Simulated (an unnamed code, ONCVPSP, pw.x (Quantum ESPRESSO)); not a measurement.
pw.x on bcc Cm: one setting changed

Potential: optimised norm-conserving Vanderbilt (ONCV), ONCVPSP 4.0.1.1 (patched build), PBEsol; core [Xe] 4f14 5d10, reference 5f7 6s2 6p6 6d1.5 7s1.5; waves: 6s+7s: rc 2.25 bohr, ncon 3, nbas 6, qcut 6.3 1/bohr, 2 projectors; 6p: rc 2.85 bohr, ncon 5, nbas 9, qcut 5.6 1/bohr, 2 projectors, debl 2.9 Ha; 6d: rc 3.30 bohr, ncon 4, nbas 9, qcut 4.8 1/bohr, 1 projector; 5f: rc 1.70 bohr, ncon 3, nbas 7, qcut 8.7 1/bohr, 2 projectors, debl 3.7 Ha; local part: polynomial inside 1.65 bohr (lpopt 5, dvloc0 2 Ha); core correction: Teter function, fcfact 4.5, rcfact 1.75.

The reference run (k-mesh 12³, cutoffs 90/360 Ry, Fermi–Dirac 0.01 Ry, mixing_beta 0.4, conv_thr 1e-9, no spin) gives -16.11 GPa at 29.973 Å³/atom, where all-electron LAPW gives -15.73 GPa. This run, with its own iteration cap, changes ecutwfc (ecutrho with it) to 3, a wrong or extreme entry chosen on purpose.

```
&control
  calculation='scf', prefix='x', pseudo_dir='./', outdir='./tmp', tstress=.true., disk_io='none'
/
&system
  ibrav=0, nat=1, ntyp=1, ecutwfc=3, ecutrho=12, nbnd=17,
  occupations='smearing', smearing='fd', degauss=0.01
/
&electrons
  conv_thr=1e-09, mixing_beta=0.4, electron_maxstep=70
/
ATOMIC_SPECIES
Cm 1.0 Cm.UPF
CELL_PARAMETERS angstrom
  -1.95684641 1.95684641 1.95684641
  1.95684641 -1.95684641 1.95684641
  1.95684641 1.95684641 -1.95684641
ATOMIC_POSITIONS crystal
Cm 0.0000 0.0000 0.0000
K_POINTS automatic
12 12 12 0 0 0
```

```bash
pw.x < Cm.scf.in > Cm.scf.out
```

How does the run end?

It stops with "memory_report: more bands than PWs!".

```
Message from routine setup:
     using ibrav=0 with symmetry is DISCOURAGED, use correct ibrav instead
     lattice parameter (alat)  =       6.4050  a.u.
     unit-cell volume          =     202.2678 (a.u.)^3
     number of electrons       =        18.00
     number of Kohn-Sham states=           17
     kinetic-energy cutoff     =       3.0000  Ry
     charge density cutoff     =      12.0000  Ry
     scf convergence threshold =      1.0E-09
     Exchange-correlation= PBESOL
     number of k points=    72  Fermi-Dirac smearing, width (Ry)=  0.0100
     Error in routine memory_report (1):
     more bands than PWs!
```

The run took about 0.6 s on one core of a shared host (Intel(R) Xeon(R) 6975P-C, 192 threads, 756 GiB, load 90).

Quantum ESPRESSO was version 7.5.
